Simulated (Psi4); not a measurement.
**S2O (SMILES O=S=S): CAM-B3LYP/cc-pVDZ-DK (sfX2C, sweep point 1)**

What is the vertical ionisation energy of S2O at CAM-B3LYP/cc-pVDZ-DK (sfX2C, sweep point 1)? 

Program for the calculation: Psi4 1.11.

### Step 1. The structure to begin with

The species is S2O (3 atoms), meant as a singlet with charge 0. As SMILES, `O=S=S`. The shape is that of a PBE0-D4/def2-TZVP optimisation.

Bond lengths: O1–S2 1.453 Å, S2–S3 1.880 Å. Angles: O1–S2–S3 117.8°.

### Step 2. A single-point energy at CAM-B3LYP/cc-pVDZ-DK (sfX2C, sweep point 1)

File job.in:

```
memory 1.6 GB

molecule geom {
  0 1
  O      0.451630     1.204020     0.493170
  S      0.529120    -0.205510     0.148940
  S     -0.980740    -0.998510    -0.642110
  symmetry c1
}

set puream true
set scf_type pk
set dft_radial_points 99
set dft_spherical_points 590
set relativistic x2c

e_tot, wfn = energy('cam-b3lyp/cc-pVDZ-DK', return_wfn=True)
```

The run is started by

```
psi4 -i job.in -o job.out -n 1
```

job.out:

```text
[...]
  Running in c1 symmetry.
[...]
  Nuclear repulsion =  142.341724241183556
[...]
  Multiplicity = 1
[...]
  Nalpha       = 20
  Nbeta        = 20
[...]
    Number of basis functions: 50
[...]
    WARNING: The X2C and Dirac Hamiltonians have substatially different eigenvalues!
             This is probably caused by the recontraction of the basis set.
[...]
   @RKS iter   1:  -873.64357164725845    8.46565e-02   1.16473e-02 ADIIS/DIIS
[...]
   @RKS iter  10:  -873.78288403187184   -4.62728e-09   4.32465e-07 DIIS
[...]
    Orbital Energies [Eh]
    ---------------------
    Doubly Occupied:
       1A    -89.386672     2A    -89.242070     3A    -19.267954
       4A     -8.213672     5A     -8.083833     6A     -6.130693
       7A     -6.129617     8A     -6.124252     9A     -6.001314
      10A     -5.998946    11A     -5.991910    12A     -1.181603
      13A     -0.911175    14A     -0.680633    15A     -0.526306
      16A     -0.525208    17A     -0.524715    18A     -0.363307
      19A     -0.362295    20A     -0.335835
[...]
  @RKS Final Energy:  -873.78288403187184
   => Energetics <=
    Nuclear Repulsion Energy =            142.3417242411835559
    One-Electron Energy =               -1488.5212080880214671
    Two-Electron Energy =                 518.3074544878144252
    DFT Exchange-Correlation Energy =     -45.9108546728483162
    Empirical Dispersion Energy =           0.0000000000000000
    VV10 Nonlocal Energy =                  0.0000000000000000
    Total Energy =                       -873.7828840318718449
[...]
 Multipole Moments:
 ------------------------------------------------------------------------------------
     Multipole            Electronic (a.u.)      Nuclear  (a.u.)        Total (a.u.)
 ------------------------------------------------------------------------------------
 L = 1.  Multiply by 2.5417464519 to convert [e a0] to [Debye]
 Dipole X            :          0.2895586           -0.0060304            0.2835283
 Dipole Y            :         -0.5287097           -0.0124971           -0.5412067
 Dipole Z            :         -0.0000000            0.0000000           -0.0000000
 Magnitude           :                                                    0.6109771
[...]
```

Run time: 14 s. Hardware: 1 thread of Intel Xeon at 2.70GHz, shared host; peak memory 0.53 GiB.

### Step 3. The doublet cation, same level

File os2.inp:

```
memory 1600 MB

molecule geom {
  1 2
  O      0.451630     1.204020     0.493170
  S      0.529120    -0.205510     0.148940
  S     -0.980740    -0.998510    -0.642110
  symmetry c1
}

set basis cc-pVDZ-DK
set reference uks
set puream true
set scf_type pk
set dft_radial_points 99
set dft_spherical_points 590
set maxiter 100
set relativistic x2c

e_tot, wfn = energy("cam-b3lyp", return_wfn=True)
```

The run is started by

```
psi4 -n 1 os2.inp os2.out
```

os2.out:

```text
[...]
  Running in c1 symmetry.
[...]
  Nuclear repulsion =  142.341724241183556
[...]
  Multiplicity = 2
[...]
  Nalpha       = 20
  Nbeta        = 19
[...]
    Number of basis functions: 50
[...]
    WARNING: The X2C and Dirac Hamiltonians have substatially different eigenvalues!
             This is probably caused by the recontraction of the basis set.
[...]
   @UKS iter   1:  -873.24148324342298    4.86745e-01   1.14867e-02 DIIS/ADIIS
[...]
   @UKS iter  17:  -873.40078538184684   -1.46018e-08   7.30831e-07 DIIS
[...]
   @S^2 Observed:                7.738212290E-01
[...]
    Orbital Energies [Eh]
    ---------------------
    Alpha Occupied:
       1A    -89.667611     2A    -89.584118     3A    -19.556635
       4A     -8.496419     5A     -8.423158     6A     -6.412995
       7A     -6.411766     8A     -6.407438     9A     -6.345484
      10A     -6.336211    11A     -6.332785    12A     -1.458617
      13A     -1.222478    14A     -0.973672    15A     -0.811822
      16A     -0.799583    17A     -0.789692    18A     -0.672647
      19A     -0.650304    20A     -0.635844
    Alpha Virtual:
      21A     -0.361810    22A     -0.210434    23A     -0.164997
      24A      0.083290    25A      0.168285    26A      0.188497
[...]
  @UKS Final Energy:  -873.40078538184684
   => Energetics <=
    Nuclear Repulsion Energy =            142.3417242411835559
    One-Electron Energy =               -1476.6880905420343879
    Two-Electron Energy =                 506.6406501043064168
    DFT Exchange-Correlation Energy =     -45.6950691853024011
    Empirical Dispersion Energy =           0.0000000000000000
    VV10 Nonlocal Energy =                  0.0000000000000000
    Total Energy =                       -873.4007853818468448
[...]
 Multipole Moments:
 ------------------------------------------------------------------------------------
     Multipole            Electronic (a.u.)      Nuclear  (a.u.)        Total (a.u.)
 ------------------------------------------------------------------------------------
 L = 1.  Multiply by 2.5417464519 to convert [e a0] to [Debye]
 Dipole X            :         -0.2701079           -0.0060304           -0.2761382
 Dipole Y            :         -0.9226218           -0.0124971           -0.9351189
 Dipole Z            :         -0.0000000            0.0000000           -0.0000000
 Magnitude           :                                                    0.9750383
[...]
```

Wall time 24 s (1 thread of Intel Xeon at 2.70GHz, shared host); peak memory 0.53 GiB.

### Step 4. What came out

Level: CAM-B3LYP/cc-pVDZ-DK (sfX2C, sweep point 1).

| quantity | value |
| --- | --- |
| singlet S2O: total energy | -873.78288 Eh |
| singlet S2O: dipole moment | 1.55 D |
| singlet S2O: HOMO energy | -9.14 eV |
| singlet S2O: LUMO energy | -2.59 eV |
| singlet S2O: HOMO–LUMO gap | 6.55 eV |
| doublet cation: total energy | -873.40079 Eh |
| doublet cation: HOMO energy (highest over α and β) | -17.21 eV |
| doublet cation: LUMO energy (lowest over α and β) | -11.64 eV |
| doublet cation: ⟨S²⟩ | 0.774 |
| vertical ionisation energy (to the doublet cation) | 10.397 eV |

In words: Removing an electron at fixed nuclei costs 10.40 eV (240 kcal/mol). −ε(HOMO) before ionisation, 9.14 eV, is 1.26 eV below this ionisation energy.
